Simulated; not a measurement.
System: CF2, net charge 0, singlet state. SMILES: F[C]F
Geometry: optimised at B3LYP-D3(BJ)/def2-TZVP.

Wanted: vertical triplet-singlet gap (E(triplet) - E(singlet); each state is the SCF solution reached for its spin; for the singlet the Hartree-Fock reference is unstable and T1 is 0.017), in eV. Valence correlation only, unless marked. Open shells are spin-unrestricted. No spin-orbit coupling. Non-relativistic. CBS(X,Y): correlation extrapolated as X^-3; Hartree-Fock from the larger set. The bracket is a focal-point correction in the basis named.

| level | program | vertical triplet-singlet gap (eV) |
|---|---|---|
| HF/aug-cc-pVTZ | unnamed code | 1.62 |
| HF/aug-cc-pVQZ | unnamed code | 1.62 |
| PBE/def2-TZVPD | unnamed code | 2.55 |
| B3LYP/def2-TZVPD | unnamed code | 2.58 |
| B2PLYP/def2-TZVPD | unnamed code | 2.63 |
| RI-MP2/aug-cc-pVTZ | unnamed code | 2.64 |
| RI-MP2/aug-cc-pVQZ | unnamed code | 2.67 |
| SCS-MP2/aug-cc-pVDZ | unnamed code | 2.68 |
| CCSD(T)/aug-cc-pVDZ | unnamed code | 2.69 |
| RI-MP2/CBS(aug-cc-pVTZ,aug-cc-pVQZ)+[CCSD(T)-MP2]/aug-cc-pVTZ | unnamed code | 2.79 |
